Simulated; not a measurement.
Consider the formal exchange of groups at a C–N bond: `NCOCF` + ethane → `CCCOCF` + NH₃.

Program: an electronic-structure code. Geometries: PBE0-D4/def2-TZVP. ΔE: electronic, gas phase. CCSD(T)/CBS adds triple-zeta CCSD(T) − MP2 to the extrapolated MP2 energy (def2 sets, frozen cores). This one scheme is used for every species. Functionals use def2-TZVPP. B3LYP here is the variant with VWN-RPA as its local correlation; programs differ in this. Each species was taken in one conformer, which may not be the lowest.

`NCOCF`:

```xyz
11

N    -0.091   -1.811   -0.783
C     0.409   -0.621   -0.212
O    -0.651    0.284    0.148
C    -0.224    1.514    0.544
F     0.368    1.465    1.796
H    -0.649   -1.626   -1.606
H    -0.649   -2.336   -0.124
H     0.987   -0.859    0.684
H     1.062   -0.107   -0.929
H    -1.096    2.166    0.618
H     0.535    1.930   -0.135
```

`CC`:

```xyz
8

C    -0.579   -0.090    0.483
C     0.579    0.090   -0.483
H    -0.227   -0.191    1.513
H    -1.260    0.764    0.452
H    -1.161   -0.983    0.246
H     0.227    0.191   -1.513
H     1.260   -0.764   -0.452
H     1.161    0.983   -0.246
```

`CCCOCF`:

Cartesian coordinates in Å:
```
C 1.115 0.842 -1.689
C 0.380 0.825 -0.360
C 0.424 -0.549 0.277
O -0.162 -0.588 1.571
C -1.485 -0.897 1.616
F -2.281 0.161 1.201
H 1.090 1.835 -2.140
H 0.666 0.145 -2.402
H 2.165 0.559 -1.568
H 0.831 1.540 0.334
H -0.660 1.130 -0.493
H -0.069 -1.290 -0.370
H 1.462 -0.867 0.410
H -1.735 -1.740 0.957
H -1.742 -1.106 2.656
```

NH₃:

Z-matrix (Å, degrees):
```
N
H 1 1.013
H 1 1.013 2 107.1
H 1 1.013 2 107.1 3 -114.5
```

```csv
level,ΔE (kcal/mol),difference from CCSD(T)/CBS
PBE-D4,-1.6,2.0
r2SCAN-D4,-1.8,1.8
PBE0-D4,-1.9,1.7
B3LYP-D4,-1.7,1.9
ωB97X-V,-2.1,1.5
ωB97M-V,-2.5,1.1
B2PLYP,-1.5,2.1
PBE,-0.8,2.8
r2SCAN,-1.5,2.1
PBE0,-1.2,2.4
B3LYP,-0.5,3.1
HF/def2-TZVPP,-0.3,3.3
MP2/def2-TZVPP,-3.4,0.2
SCS-MP2/def2-TZVPP,-2.7,0.9
CCSD/def2-TZVPP,-2.7,0.9
CCSD(T)/def2-TZVPP,-3.0,0.6
HF/def2-QZVPP,-0.4,3.2
MP2/def2-QZVPP,-3.7,-0.1
SCS-MP2/def2-QZVPP,-3.0,0.6
HF/CBS(def2),-0.4,3.2
MP2/CBS(def2),-3.9,-0.3
CCSD/CBS(def2),-3.3,0.3
CCSD(T)/CBS,-3.6,0
```

Largest T1 diagnostic among the species: 0.011.

The D4 term adds −1.3 kcal/mol with B3LYP and −0.7 kcal/mol with PBE0; it sums over pairs of atoms, weighted by their polarisabilities, and B3LYP, whose exchange is more repulsive, gets the larger term. In def2-TZVPP, CCSD(T) changes the Hartree–Fock value by −2.7 kcal/mol (the triples alone add −0.2 kcal/mol) and MP2 changes it by −3.1 kcal/mol.

CCSD(T)/CBS has its own doubt, a few kJ/mol and more with outer-core shells, so smaller differences from it don't rank the levels.

Wall-clock times of runs on species here (4 to 15 atoms): PBE0-D4/def2-TZVPP single point (4 runs), 0.46 to 2.7 s each on 2 to 4 threads, plus one NVIDIA H100 GPU for one of the runs; B97M-V/def2-TZVPP single point (2 runs), 1.2 to 1.8 s each on 2 threads; r2SCAN-D4/def2-TZVPP single point (4 runs), 1.1 to 3.3 s each on 2 to 4 threads, plus one NVIDIA H100 GPU for one of the runs; CCSD(T)/def2-TZVPP single point (4 runs), 1.6 to 70 s each on 2 to 4 threads, plus one NVIDIA H100 GPU for one of the runs; PBE0-D4/def2-TZVP relaxation (4 runs), 2.4 to 23 s each on 2 to 4 threads, plus one NVIDIA H100 GPU for one of the runs; CCSD(T)/def2-QZVPP single point (2 runs), 10 s to 4.8 min each on 2 threads. They ran on AMD EPYC 7R13 or Intel Xeon at 2.6 GHz (where recorded). Some hosts and some GPUs were shared with other jobs. The program was a development build.
